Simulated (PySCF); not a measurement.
Planning a geometry optimisation on `ClC=C1C=C1`.

Method: PBE0-D3(BJ)/def2-SVP geometry optimisation, gas phase (PySCF 2.14.0). Work: geometry optimisation from a GFN2-xTB start, density fitting. A driver script takes a list of jobs; this job's settings line and coordinates (Å) are shown.

Input:
```
{"job": {"xc": "PBE0", "basis": "def2-SVP", "d3": "d3bj", "grid": 1, "kind": "geom"}, "charge": 0, "multiplicity": 1}
Cl     2.395845     1.199209     0.414513
C      1.392161    -0.096009    -0.190116
C      0.093020    -0.068548    -0.050697
C     -1.144605     0.540582     0.400650
C     -1.236984    -0.621157    -0.221971
H      1.944181    -0.884323    -0.669720
H     -1.608465     1.360535     0.891577
H     -1.826096    -1.420878    -0.598801
```

Hardware: an x86-64 server with one thread (shared host).

How large is the basis?

89 functions.

Question: Which is nearest to the wall time?
A. 0.94 s
B. 0.12 s
C. 7.5 s

Answer: C. The run took 7.5 s. The run took 5 energy-and-gradient evaluations and 30 SCF cycles, 1.5 s an evaluation on average.

At this speed, how long would 1000 such jobs take on 64 cores, one job a core?

1000/64 gives 16 rounds of 7.5 s, about 2.0 min of wall time and 2.1 core-hours, if the jobs don't slow each other.

Times come from a shared host and carry two figures at best.

The run converged: final energy -613.71495 Eh after 4 steps; dipole 3.48 D.
